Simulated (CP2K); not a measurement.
**CH3Al (SMILES C[Al]): PBE/TZV2P-MOLOPT-PBE-GTH (core potential)**

What is the vertical ionisation energy of CH3Al at PBE/TZV2P-MOLOPT-PBE-GTH (core potential)? 

The results are computed with CP2K 2026.2.

2 further runs of the same task are left out: 2 that didn't finish.

## Step 1: The structure to begin with

CH3Al has 5 atoms, charge 0, and is taken as a singlet. SMILES: `C[Al]`. The shape is that of a PBE0-D4/def2-TZVP optimisation.

Bond lengths: C1–Al2 1.988 Å, C1–H3 1.098 Å, C1–H4 1.098 Å, C1–H5 1.098 Å. Angles: Al2–C1–H3 111.8°, Al2–C1–H4 111.8°, Al2–C1–H5 111.8°, H3–C1–H4 107.1°, H3–C1–H5 107.1°, H4–C1–H5 107.1°.

## Step 2: The energy at PBE/TZV2P-MOLOPT-PBE-GTH (core potential)

molecule.xyz reads:

```xyz
5

C     -0.131220    -0.057510     0.054000
Al     1.572690     0.689240    -0.647230
H     -0.230740    -1.127460    -0.171770
H     -0.205100     0.049890     1.144270
H     -1.005630     0.445840    -0.379270
```

qs.inp reads:

```
&GLOBAL
  PROJECT qs
  RUN_TYPE ENERGY
  PRINT_LEVEL MEDIUM
&END GLOBAL
&FORCE_EVAL
  METHOD Quickstep
  &DFT
    BASIS_SET_FILE_NAME BASIS_MOLOPT_UZH
    POTENTIAL_FILE_NAME POTENTIAL_UZH
    ! Quickstep
    &QS
      METHOD GPW
      EPS_DEFAULT 1.0E-10
    &END QS
    &MGRID
      CUTOFF 400
      REL_CUTOFF 50
      NGRIDS 4
    &END MGRID
    ! no periodic images
    &POISSON
      PERIODIC NONE
      POISSON_SOLVER MULTIPOLE
    &END POISSON
    ! SCF settings
    &SCF
      SCF_GUESS ATOMIC
      EPS_SCF 1.0E-06
      MAX_SCF 80
      ADDED_MOS 5
      &DIAGONALIZATION
        ALGORITHM STANDARD
      &END DIAGONALIZATION
      &MIXING
        METHOD BROYDEN_MIXING
        ALPHA 0.2
        NBUFFER 8
      &END MIXING
    &END SCF
    ! exchange and correlation
    &XC
      &XC_FUNCTIONAL PBE
      &END XC_FUNCTIONAL
    &END XC
    ! extra output
    &PRINT
      &MOMENTS
        PERIODIC F
        REFERENCE COM
        MAX_MOMENT 1
      &END MOMENTS
      &MO ON
        ENERGIES T
        OCCUPATION_NUMBERS T
        NDIGITS 6
        &EACH
          QS_SCF 0
        &END EACH
        ADD_LAST NUMERIC
      &END MO
      &HIRSHFELD OFF
      &END HIRSHFELD
    &END PRINT
  &END DFT
  &SUBSYS
    &CELL
      ABC 9.6 8.8 8.8
      PERIODIC NONE
    &END CELL
    &TOPOLOGY
      COORD_FILE_NAME molecule.xyz
      COORD_FILE_FORMAT XYZ
      &CENTER_COORDINATES
      &END CENTER_COORDINATES
    &END TOPOLOGY
    &KIND C
      BASIS_SET TZV2P-MOLOPT-PBE-GTH-q4
      POTENTIAL GTH-PBE-q4
    &END KIND
    &KIND Al
      BASIS_SET TZV2P-MOLOPT-PBE-GTH-q3
      POTENTIAL GTH-PBE-q3
    &END KIND
    &KIND H
      BASIS_SET TZV2P-MOLOPT-PBE-GTH-q1
      POTENTIAL GTH-PBE-q1
    &END KIND
  &END SUBSYS
&END FORCE_EVAL
```

Started as:

```bash
$ OMP_NUM_THREADS=1 cp2k.psmp -i qs.inp -o qs.out
```

Output:

```text
CP2K| version string:                                       CP2K version 2026.2
[...]
 GLOBAL| Method name                                                        CP2K
[...]
 GLOBAL| Run type                                                         ENERGY
[...]
 DFT| Spin restricted Kohn-Sham (RKS) calculation                            RKS
 DFT| Multiplicity                                                             1
[...]
 DFT| Charge                                                                   0
[...]
 FUNCTIONAL| PBE:
 QS| Method:                                                                 GPW
[...]
 QS| Density cutoff [a.u.]:                                                200.0
[...]
 QS| Relative density cutoff [a.u.]:                                        25.0
[...]
                             - Atoms:                                          5
[...]
                             - Spherical basis functions:                    100
[...]
 Number of electrons:                                                         10
[...]
     1 NoMix/Diag. 0.20E+00    1.9     0.82942320        -9.1640794626 -9.16E+00
[...]
    22 Broy./Diag. 0.20E+00    2.3     0.00000038        -9.4599745092  4.82E-07
  *** SCF run converged in    22 steps ***
[...]
  Overlap energy of the core charge distribution:               0.00000077671235
  Self energy of the core charge distribution:                -23.19240005468532
  Core Hamiltonian energy:                                      6.74064596522964
  Hartree energy:                                              10.49098027668473
  Exchange-correlation energy:                                 -3.49920147312456
  Total energy:                                                -9.45997450918317
[...]
                     Mulliken Population Analysis
 #  Atom  Element  Kind  Atomic population                           Net charge
       1     C        1          4.159398                             -0.159398
       2     Al       2          2.808513                              0.191487
       3     H        3          1.010937                             -0.010937
       4     H        3          1.010832                             -0.010832
       5     H        3          1.010319                             -0.010319
 # Total charge                             10.000000                 -0.000000
[...]
  Dipole moment [Debye]
    X= -0.7049674E+00 Y= -0.3205314E+00 Z=  0.3016758E+00  Total=      0.8311003
 ENERGY| Total FORCE_EVAL ( QS ) energy [hartree]             -9.459974509183166
[...]
```

It took 57 s on 1 thread of Intel Xeon at 2.70GHz, shared host; peak memory 1.1 GiB.

## Step 3: The doublet cation

molecule.inp reads:

```
&GLOBAL
  PROJECT_NAME molecule
  RUN_TYPE ENERGY
  PRINT_LEVEL MEDIUM
&END GLOBAL

&FORCE_EVAL
  METHOD Quickstep
  &DFT
    BASIS_SET_FILE_NAME BASIS_MOLOPT_UZH
    POTENTIAL_FILE_NAME POTENTIAL_UZH
    CHARGE 1
    MULTIPLICITY 2
    UNRESTRICTED_KOHN_SHAM T
    &QS
      METHOD GPW
      EPS_DEFAULT 1.0E-10
    &END QS
    &MGRID
      CUTOFF 400
      REL_CUTOFF 50
      NGRIDS 4
    &END MGRID
    &POISSON
      PERIODIC NONE
      POISSON_SOLVER MULTIPOLE
    &END POISSON
    &SCF
      SCF_GUESS ATOMIC
      EPS_SCF 1.0E-05
      MAX_SCF 40
      &OT
        MINIMIZER DIIS
        PRECONDITIONER FULL_ALL
      &END OT
      &OUTER_SCF
        EPS_SCF 1.0E-05
        MAX_SCF 2
      &END OUTER_SCF
    &END SCF
    &XC
      &XC_FUNCTIONAL PBE
      &END XC_FUNCTIONAL
    &END XC
    &PRINT
      &MOMENTS
        PERIODIC F
        REFERENCE COM
        MAX_MOMENT 1
      &END MOMENTS
      &MO_CUBES
        NLUMO 2
        NHOMO -1
        WRITE_CUBE F
      &END MO_CUBES
      &HIRSHFELD OFF
      &END HIRSHFELD
    &END PRINT
  &END DFT
  &SUBSYS
    &CELL
      ABC 9.6 8.8 8.8
      PERIODIC NONE
    &END CELL
    &COORD
      C      4.385250     4.561600     4.205480
      Al     6.089160     5.308350     3.504250
      H      4.285730     3.491650     3.979710
      H      4.311370     4.669000     5.295750
      H      3.510840     5.064950     3.772210
    &END COORD
    &KIND C
      BASIS_SET TZV2P-MOLOPT-PBE-GTH-q4
      POTENTIAL GTH-PBE-q4
    &END KIND
    &KIND Al
      BASIS_SET TZV2P-MOLOPT-PBE-GTH-q3
      POTENTIAL GTH-PBE-q3
    &END KIND
    &KIND H
      BASIS_SET TZV2P-MOLOPT-PBE-GTH-q1
      POTENTIAL GTH-PBE-q1
    &END KIND
  &END SUBSYS
&END FORCE_EVAL
```

Started as:

```bash
$ OMP_NUM_THREADS=1 cp2k.psmp molecule.inp > molecule.out
```

Output:

```text
CP2K| version string:                                       CP2K version 2026.2
[...]
 GLOBAL| Method name                                                        CP2K
[...]
 GLOBAL| Run type                                                         ENERGY
[...]
 DFT| Spin unrestricted (spin-polarized) Kohn-Sham calculation               UKS
 DFT| Multiplicity                                                             2
[...]
 DFT| Charge                                                                   1
[...]
 FUNCTIONAL| PBE:
 QS| Method:                                                                 GPW
[...]
 QS| Density cutoff [a.u.]:                                                200.0
[...]
 QS| Relative density cutoff [a.u.]:                                        25.0
[...]
                             - Atoms:                                          5
[...]
                             - Spherical basis functions:                    100
[...]
 Number of electrons:                                                          5
[...]
     1 OT DIIS     0.15E+00    4.0     0.08359642        -8.3965201504 -8.40E+00
[...]
    14 OT DIIS     0.15E+00    3.0     0.00000981        -9.1817071403 -1.18E-07
  *** SCF run converged in    14 steps ***
[...]
  Overlap energy of the core charge distribution:               0.00000077671235
  Self energy of the core charge distribution:                -23.19240005468532
  Core Hamiltonian energy:                                      6.49982232174750
  Hartree energy:                                              10.77263629399934
  Exchange-correlation energy:                                 -3.26176647811944
  Total energy:                                                -9.18170714034556
[...]
                     Mulliken Population Analysis
 #  Atom  Element  Kind  Atomic population (alpha,beta) Net charge  Spin moment
       1     C        1         2.189966     1.855700    -0.045665     0.334266
       2     Al       2         1.394246     0.705518     0.900236     0.688728
       3     H        3         0.471992     0.479625     0.048383    -0.007634
       4     H        3         0.471966     0.479580     0.048454    -0.007614
       5     H        3         0.471831     0.479577     0.048592    -0.007746
 # Total charge and spin        5.000000     4.000000     1.000000     1.000000
[...]
  Dipole moment [Debye]
    X=  0.1257744E+01 Y=  0.5478348E+00 Z= -0.5147565E+00  Total=      1.4652702
[...]
 WARNING : did not converge in ot_eigensolver
 number of iterations          299  exceeded maximum
 current gradient / target gradient   3.6509239470417196E-005  /    1.0000000000000001E-005
[...]
 HOMO - LUMO gap [eV] :    4.316940
 ENERGY| Total FORCE_EVAL ( QS ) energy [hartree]             -9.181707140345559
[...]
```

It took 50 s on 1 thread of Intel Xeon at 2.70GHz, shared host; peak memory 0.82 GiB.

## Step 4: Results

Level: PBE/TZV2P-MOLOPT-PBE-GTH (core potential).

| quantity | value |
| --- | --- |
| singlet CH3Al: total energy | -9.45997 Eh |
| singlet CH3Al: dipole moment | 0.83 D |
| singlet CH3Al: HOMO energy | -4.55 eV |
| singlet CH3Al: LUMO energy | -1.99 eV |
| singlet CH3Al: HOMO–LUMO gap | 2.56 eV |
| doublet cation: total energy | -9.18171 Eh |
| doublet cation: HOMO energy (highest over α and β) | -12.15 eV |
| doublet cation: LUMO energy (lowest over α and β) | -10.41 eV |
| doublet cation: ⟨S²⟩ | 0.756 |
| vertical ionisation energy (to the doublet cation) | 7.572 eV |

In words: The vertical ionisation energy comes to 7.57 eV (731 kJ/mol). The negative HOMO energy of the first species, 4.55 eV, lies 3.03 eV below that difference.
